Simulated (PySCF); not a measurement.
Gas-phase reaction: CH3OH + 4 C3H4 (allene) = C3H8O (1-propanol) + 2 C5H6 (cyclopentadiene)

Energies from PySCF (xtb for GFN2), thermal terms from the rigid-rotor harmonic-oscillator model, ideal gas at 1 bar. The comparison is the NASA 1993 polynomial table, which mixes measured and estimated data. S°(298 K) at PBE0/def2-TZVP differs from the NASA 1993 table for C3H8O (1-propanol) (-22 J/mol/K); whether the harmonic model or the table's entry is off was not settled. † marks an energy on the PBE0/def2-TZVP geometry and frequencies; other levels use their own. MP2 freezes the core. All species are closed-shell singlets. No R ln 2 is added for the mirror-image form of C3H8O (1-propanol). MP2 isn't extrapolated to the basis-set limit; its ΔH°(298 K) is -635.6 kJ in def2-SVP and -600.7 kJ in def2-TZVPP. The harmonic model lacks anharmonicity and excited electronic states, which grow with temperature; levels with a mode under 35 cm⁻¹ are left out. Internal rotation in CH3OH, C3H8O (1-propanol) is treated as a harmonic vibration of one conformer, which makes the entropy rough. The table's entry may be an old estimate for C3H8O (1-propanol), C5H6 (cyclopentadiene) (not checked at source). Warning, point group unlike the PBE0 one: C5H6 (cyclopentadiene) (GFN2-xTB).

```csv
level,"ΔH°(298 K), kJ",minus table,"ΔG°(1800 K), kJ"
table,-549.3,-,79.4
GFN2-xTB,-641.5,-92.2,10.8
HF/def2-TZVP†,-461.3,88.0,198.0
MP2/def2-SVP†,-635.6,-86.3,23.7
MP2/def2-TZVPP†,-600.7,-51.4,58.6
ωB97M-V/def2-TZVP†,-534.9,14.4,124.5
```
